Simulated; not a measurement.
**C3H8O2 (1,3-propanediol): levels of theory compared**

We compute a comparison of 6 runs (HF/3-21G, B3LYP/6-31G*, BLYP/def2-SVP, revPBE/def2-SVP, RPA@PBE0/def2-SVP, CCSD(T)/def2-SVP) of C3H8O2 (1,3-propanediol). 

The calculation is run with an electronic-structure code.

30 further runs of the same task are left out: 30 set aside as unsound or not needed. Runs told in other sessions of the task aren't counted.

## 1. Starting point

C3H8O2: 13 atoms, total charge 0, spin state singlet. SMILES: `OCCCO`. The C2–C3 distance was set to 3.338 Å, away from the relaxed value. At this shape a bond of the SMILES string is far longer than usual.

Bond lengths: O1–C2 1.414 Å, C3–C4 1.517 Å, C4–O5 1.413 Å, O1–H6 0.961 Å, C2–H7 1.098 Å, C2–H8 1.094 Å, C3–H9 1.095 Å, C3–H10 1.099 Å, C4–H11 1.097 Å, C4–H12 1.094 Å, O5–H13 0.960 Å. Some angles: C3–C4–O5 112.8°, O1–C2–H7 110.9°, O1–C2–H8 105.5°, C2–O1–H6 108.2°, C3–C4–H11 110.0°, C3–C4–H12 109.6°, O5–C4–H11 111.4°, O5–C4–H12 105.7°, C4–C3–H9 109.1°, C4–C3–H10 109.6°.

## 2. The energy at HF/3-21G (run 1)

File molecule.yaml:

```yaml
crystal:
  periodic: [false, false, false]
  atoms:
    - {symbol: O, position_ang: [-2.715568, -0.620958, 2.554557]}
    - {symbol: C, position_ang: [-1.334568, -0.878998, 2.717417]}
    - {symbol: C, position_ang: [0.526130, 0.253050, 0.188020]}
    - {symbol: C, position_ang: [0.198030, -0.412790, -1.135130]}
    - {symbol: O, position_ang: [1.011020, 0.045840, -2.196220]}
    - {symbol: H, position_ang: [-2.848748, 0.329992, 2.579717]}
    - {symbol: H, position_ang: [-0.968258, -0.464808, 3.665927]}
    - {symbol: H, position_ang: [-1.246888, -1.966988, 2.787877]}
    - {symbol: H, position_ang: [1.584880, 0.091560, 0.416950]}
    - {symbol: H, position_ang: [0.389740, 1.340160, 0.097900]}
    - {symbol: H, position_ang: [-0.866850, -0.287680, -1.364810]}
    - {symbol: H, position_ang: [0.386640, -1.487450, -1.061070]}
    - {symbol: H, position_ang: [0.809710, 0.971640, -2.352680]}
basis:
  gaussian:
    orbitals: 3-21G.json
magnetization:
  spin_polarized: false
hamiltonian:
  xc: hf
accuracy: high
output: {orbitals: {seedname: orbitals}}
```

The basis set 3-21G is read from a file made from the Basis Set Exchange's data (not shown).

Command:

```
$ dft run molecule.yaml --threads 1 --pin off --max-ram 3480MiB --events-out events.jsonl --progress --plain --runs-dir runs
```

Log:

```text
Warning: RAYON_NUM_THREADS=1 ignored (pool sized by the plan → 1); use --threads N
Functional definition: HF
  name "HF"
  exchange = exact_x
  correlation = 0
1384 factors; integrals over basis functions are off by at most 1.7e-8 eV
mean field evaluation 1: about -7238.6357 eV, gradient 4.0e1 eV
mean field evaluation 2: about -7239.1042 eV, gradient 4.1e1 eV
mean field evaluation 4: about -7243.8920 eV, gradient 7.9e0 eV
mean field evaluation 8: about -7244.1443 eV, gradient 9.7e-1 eV
mean field evaluation 16: about -7244.1503 eV, gradient 1.1e-8 eV
mean field -7244.15026718 eV, -266.2176120573 hartree, gradient 2.3e-8 eV, S^2 0.000000; 0 other end points of the search recorded, 0 dependent functions left out
reference -7244.15026718 eV, -266.2176120573 hartree; 21, 21 occupied and 40, 40 virtual orbitals, 1384 factors
Total energy: -7244.15026718 eV, -266.2176120573 hartree
```

Wall time 0.83 s (1 thread of Arm Neoverse V1, shared host); peak memory 0.13 GiB.

## 3. The energy at B3LYP/6-31G(d) (Cartesian functions) (run 2)

File in.yaml:

```yaml
crystal:
  periodic: [false, false, false]
  atoms:
    - {symbol: O, position_ang: [-2.715568, -0.620958, 2.554557]}
    - {symbol: C, position_ang: [-1.334568, -0.878998, 2.717417]}
    - {symbol: C, position_ang: [0.526130, 0.253050, 0.188020]}
    - {symbol: C, position_ang: [0.198030, -0.412790, -1.135130]}
    - {symbol: O, position_ang: [1.011020, 0.045840, -2.196220]}
    - {symbol: H, position_ang: [-2.848748, 0.329992, 2.579717]}
    - {symbol: H, position_ang: [-0.968258, -0.464808, 3.665927]}
    - {symbol: H, position_ang: [-1.246888, -1.966988, 2.787877]}
    - {symbol: H, position_ang: [1.584880, 0.091560, 0.416950]}
    - {symbol: H, position_ang: [0.389740, 1.340160, 0.097900]}
    - {symbol: H, position_ang: [-0.866850, -0.287680, -1.364810]}
    - {symbol: H, position_ang: [0.386640, -1.487450, -1.061070]}
    - {symbol: H, position_ang: [0.809710, 0.971640, -2.352680]}
basis:
  gaussian: {orbitals: "6-31G*"}
hamiltonian: {xc: {name: B3LYP}}
accuracy: high
output: {orbitals: {seedname: orbitals}}
```

Command:

```
$ dft run in.yaml --threads 1 --pin off --max-ram 3480MiB --events-out events.jsonl --progress --plain --runs-dir runs
```

Log:

```text
Warning: RAYON_NUM_THREADS=1 ignored (pool sized by the plan → 1); use --threads N
Functional definition: B3LYP
  name "B3LYP"
  parameter a0 = 0.2
  parameter ax = 0.72
  parameter ac = 0.81
  exchange = (1 - a0 - ax)*slater_x + ax*b88_x + a0*exact_x
  correlation = (1 - ac)*vwn_rpa_c + ac*lyp_c
2091 factors; integrals over basis functions are off by at most 1.3e-8 eV
mean field evaluation 1: about -7317.6516 eV, gradient 6.8e1 eV
mean field evaluation 2: about -7220.2256 eV, gradient 1.5e2 eV
mean field evaluation 4: about -7328.8244 eV, gradient 2.0e1 eV
mean field evaluation 8: about -7329.6371 eV, gradient 4.2e0 eV
mean field evaluation 16: about -7329.8918 eV, gradient 4.7e-3 eV
mean field -7329.89182424 eV, -269.3685561618 hartree, gradient 7.1e-9 eV, S^2 0.000000; 0 other end points of the search recorded, 0 dependent functions left out
reference -7329.89186493 eV, -269.3685576571 hartree; 21, 21 occupied and 70, 70 virtual orbitals, 2091 factors
Total energy: -7329.89186493 eV, -269.3685576571 hartree
```

Run time: 9 s. Hardware: 1 thread of Arm Neoverse V1, shared host; peak memory 0.3 GiB.

## 4. A single-point energy at BLYP/def2-SVP (run 3)

File run.yaml:

```yaml
crystal:
  periodic: [false, false, false]
  atoms:
    - {symbol: O, position_ang: [-2.715568, -0.620958, 2.554557]}
    - {symbol: C, position_ang: [-1.334568, -0.878998, 2.717417]}
    - {symbol: C, position_ang: [0.526130, 0.253050, 0.188020]}
    - {symbol: C, position_ang: [0.198030, -0.412790, -1.135130]}
    - {symbol: O, position_ang: [1.011020, 0.045840, -2.196220]}
    - {symbol: H, position_ang: [-2.848748, 0.329992, 2.579717]}
    - {symbol: H, position_ang: [-0.968258, -0.464808, 3.665927]}
    - {symbol: H, position_ang: [-1.246888, -1.966988, 2.787877]}
    - {symbol: H, position_ang: [1.584880, 0.091560, 0.416950]}
    - {symbol: H, position_ang: [0.389740, 1.340160, 0.097900]}
    - {symbol: H, position_ang: [-0.866850, -0.287680, -1.364810]}
    - {symbol: H, position_ang: [0.386640, -1.487450, -1.061070]}
    - {symbol: H, position_ang: [0.809710, 0.971640, -2.352680]}
basis:
  gaussian: {orbitals: def2-SVP}
output: {orbitals: {seedname: orbitals}}
accuracy: high
magnetization: {spin_polarized: false}
hamiltonian: {xc: {name: BLYP}}
```

Command:

```
$ dft run run.yaml --threads 1 --pin off --max-ram 3480MiB --events-out events.jsonl --progress --plain --runs-dir runs
```

Log:

```text
Warning: RAYON_NUM_THREADS=1 ignored (pool sized by the plan → 1); use --threads N
Functional definition: BLYP
  name "BLYP"
  parameter beta = 0.0042
  parameter a = 0.04918
  parameter b = 0.132
  parameter c = 0.2533
  parameter d = 0.349
  exchange = b88_x(beta = beta)
  correlation = lyp_c(a = a, b = b, c = c, d = d)
2646 factors; integrals over basis functions are off by at most 6.5e-8 eV
mean field evaluation 1: about -7304.3776 eV, gradient 8.0e1 eV
mean field evaluation 2: about -7057.1742 eV, gradient 2.1e2 eV
mean field evaluation 4: about -7320.8890 eV, gradient 2.4e1 eV
mean field evaluation 8: about -7322.3865 eV, gradient 3.6e0 eV
mean field evaluation 16: about -7322.4344 eV, gradient 3.6e-3 eV
mean field -7322.43441742 eV, -269.0945015161 hartree, gradient 4.8e-8 eV, S^2 0.000000; 0 other end points of the search recorded, 0 dependent functions left out
reference -7322.43448431 eV, -269.0945039742 hartree; 21, 21 occupied and 89, 89 virtual orbitals, 2646 factors
Total energy: -7322.43448431 eV, -269.0945039742 hartree
```

Run time: 9 s. Hardware: 1 thread of Arm Neoverse V1, shared host; peak memory 0.31 GiB.

Runs 4 to 5 aren't shown in full; the table further down has their settings and results.

## 5. The energy at CCSD(T)/def2-SVP (run 6)

Changes to molecule.yaml since step 2:

```diff
@@ -17,9 +17,5 @@
 basis:
-  gaussian:
-    orbitals: 3-21G.json
-magnetization:
-  spin_polarized: false
-hamiltonian:
-  xc: hf
+  gaussian: {orbitals: def2-SVP}
+scf: {omitted_lower_state_checks: [cluster_reference, increment]}
+correlation: {method: ccsd_t, frozen_orbitals: {C: 1, H: 0, O: 1}}
 accuracy: high
-output: {orbitals: {seedname: orbitals}}
```

Command:

```
$ dft run molecule.yaml --threads 1 --pin off --max-ram 3480MiB --events-out events.jsonl --progress --plain --runs-dir runs
```

Log:

```text
Warning: RAYON_NUM_THREADS=1 ignored (pool sized by the plan → 1); use --threads N
[... 11 lines left out ...]
5 core orbitals not correlated: weight in the atoms' cores, before any rotation towards them, 1.000 or more for the frozen orbitals, at most 0.000 for the correlated occupied ones
[... 32 lines left out ...]
WARN: these amplitudes may be one of several solutions (largest doubles amplitude 0.44, level shift 4.72 eV)
Total energy: -7305.64610360 eV, -268.4775423626 hartree
Checks for a lower state left out: cluster_reference, increment
```

Wall time 91 s (1 thread of Arm Neoverse V1, shared host); peak memory 1.1 GiB.

## 6. All runs side by side

```
run                               level  Cartesian functions  frozen core orbitals  energy (Eh)  HOMO energy (eV)  LUMO energy (eV)  HOMO–LUMO gap (eV)  wall time
  1                            HF/3-21G                   no                     –  -266.217612             -6.79             -0.01                6.78     0.83 s
  2  B3LYP/6-31G* (Cartesian functions)                  yes                     –  -269.368558             -5.13             -2.98                2.15        9 s
  3                       BLYP/def2-SVP                   no                     –  -269.094504             -4.45             -3.37                1.08        9 s
  4                     revPBE/def2-SVP                   no                     –  -269.112513             -4.56             -3.47                1.09      9.6 s
  5                   RPA@PBE0/def2-SVP                   no                     5  -268.719645                 –                 –                   –       31 s
  6                    CCSD(T)/def2-SVP                   no                     5  -268.477542                 –                 –                   –       91 s
```

## 7. Outcome

| quantity | value |
| --- | --- |
| run 6: total energy | -268.47754 Eh |
| run 6: correlation energy (5 core orbitals frozen) | -955.2 mEh |
| run 6: (T) correction | -46.83 mEh |
| run 6: T1 diagnostic | 0.020 |

In words: Over runs 1, 2, 3, 4 the HOMO–LUMO gap runs from 1.08 eV (BLYP/def2-SVP) to 6.78 eV (HF/3-21G). The two ends differ in method and basis. Totals of different functionals can't be ranked against each other. In runs 5, 6 the log says that unrestricted orbitals would lower the reference, so the values rest on an unstable closed-shell determinant (other closed-shell runs at this shape may share the fault). All runs together took 2.5 min, the longest 91 s.
